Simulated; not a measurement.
Cost and result for the atomization energy of C2H3ClO (`ClC1CO1`) (7 atoms, 7 bonds).

```xyz
7

Cl   -0.999   -0.872    1.645
C    -0.651   -0.045    0.137
C     0.724    0.207   -0.258
O    -0.085   -0.796   -0.878
H    -1.468    0.613   -0.138
H     1.519   -0.172    0.376
H     0.961    1.064   -0.883
```

Charge 0, multiplicity 1. The structure was optimised at the PBE0-D4/def2-TZVP level. Program: an electronic-structure code. All runs use 4 threads of a server CPU on a shared host. Times are those of one run each, without the atoms' runs, and a repeat can differ threefold. Electronic energies, without spin–orbit coupling; frozen cores. CCSD(T)/CBS adds CCSD(T) − MP2 in def2-TZVPP to the MP2 limit, and its time is that of the two runs behind it. T1 = 0.011. HSE06 is the plane-wave form, built on full-range PBE exchange.

CCSD(T)/CBS is a level of theory with its own doubt, some kJ/mol a heavy atom from the limit and from the frozen cores, so smaller differences don't rank the functionals.

```csv
level,functions,wall time,atomization (kcal/mol),difference from CCSD(T)/CBS,per bond
BLYP-D4/def2-TZVPP,177,1.1 s,632.3,1.5,0.2
revPBE-D4/def2-TZVPP,177,1.1 s,638.8,8.0,1.1
CCSD(T)/def2-SVP,75,1.1 s,595.6,-35.2,-5.0
PBE0-D4/def2-TZVPP,177,1.5 s,639.6,8.8,1.3
HSE06-D4/def2-TZVPP,177,1.6 s,640.3,9.5,1.4
CAM-B3LYP-D4/def2-TZVPP,177,1.6 s,631.8,1.0,0.1
B2PLYP/def2-TZVPP,177,2.5 s,623.8,-7.0,-1.0
r2SCAN-D4/def2-TZVPP (with forces),177,2.7 s,637.0,6.2,0.9
B97M-V/def2-TZVPP,177,4.5 s,634.9,4.1,0.6
ωB97M-V/def2-TZVPP (with forces),177,4.8 s,635.1,4.3,0.6
MP2/def2-QZVPP,331,8 s,643.4,12.6,1.8
CCSD(T)/def2-TZVPP,177,25 s,612.7,-18.1,-2.6
CCSD(T)/CBS(def2),–,33 s,630.8,0.0,0.0
```

From PBE to PBE0 (25 % exact exchange), in def2-TZVPP and without D4, the atomization energy moves by −18.8 kcal/mol: exact exchange takes away binding that semilocal exchange gives to molecules. At CCSD(T), def2-SVP lies −35.2 kcal/mol from the extrapolated value and def2-TZVPP −18.2 kcal/mol: correlation converges slowly with the basis, and small sets miss more of it in the bonded molecule than in its fragments. The D4 term adds +4.4 kcal/mol with B3LYP and +2.3 kcal/mol with PBE0; it sums over pairs of atoms, weighted by their polarisabilities, and B3LYP, whose exchange is more repulsive, gets the larger term.

B3LYP here is the variant with VWN-RPA as its local correlation; programs differ in this.
